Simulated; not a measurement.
The same path of BClH2 + H4Si (9 atoms, charge 0, multiplicity 1) was run twice with different band settings. Lost on the way: B1–Cl2, Si5–H9. Made: B1–Si5, Cl2–H9.

Computed with RKS BLYP-D4/cc-pVDZ.

Relaxed end points:

```xyz
9
Properties=species:S:1:pos:R:3
B -0.091 0.544 0.136
Cl 0.501 1.643 1.393
H 0.728 -0.046 -0.525
H -1.281 0.488 -0.052
Si 0.133 -2.776 1.041
H -0.340 -3.078 -0.352
H 1.633 -2.729 1.078
H -0.375 -3.820 1.994
H -0.413 -1.434 1.460
```

```xyz
9
Properties=species:S:1:pos:R:3
B -0.087 -0.482 -0.142
Cl 0.282 0.652 2.051
H 0.793 0.144 -0.692
H -1.226 -0.085 -0.258
Si 0.224 -2.390 0.479
H -0.281 -3.371 -0.554
H 1.663 -2.736 0.772
H -0.552 -2.669 1.755
H -0.321 -0.272 2.761
```

Common settings: movable images 5; climbing image yes; spring 5.0 eV/Å²; optimiser quadratic models (default); force threshold 0.05 eV/Å; iteration limit 60; end points relaxed.

| run | start path |
| --- | --- |
| 1 | through a guess of the saddle point |
| 2 | straight line |

Question: What does each run give, and how far can it be trusted?

Answer: Run 1: converged after 35 iterations, highest image 1.320 eV above the first end. A vibrational analysis at the climbing image gives one clearly imaginary mode, 324i cm⁻¹: a first-order saddle point.
Run 2: converged after 14 iterations, highest image 1.320 eV above the first end. Another band between the same ends (5 images) ends at a top of the same energy, where a vibrational analysis finds 1 clearly imaginary mode.
The orbitals stay closed-shell, which can raise the energy where a bond breaks towards radicals; this wasn't checked here.

Wall times: BLYP-D4/cc-pVDZ relaxation (2 runs, 9 atoms), 41 to 84 s each; BLYP-D4/cc-pVDZ vibrational analysis, 74 s; BLYP-D4/cc-pVDZ path search (2 runs, 9 atoms), 2.9 to 6.6 min each. They ran on one thread of Arm Neoverse V2. Launch command: `dft run input.yaml --threads 1 --pin off --max-ram 2048MiB --backend cpu --events-out ev --progress --plain --runs-dir out`. The times give a sense of scale, and aren't a controlled comparison. The hosts were shared with other jobs. The program was a development build.
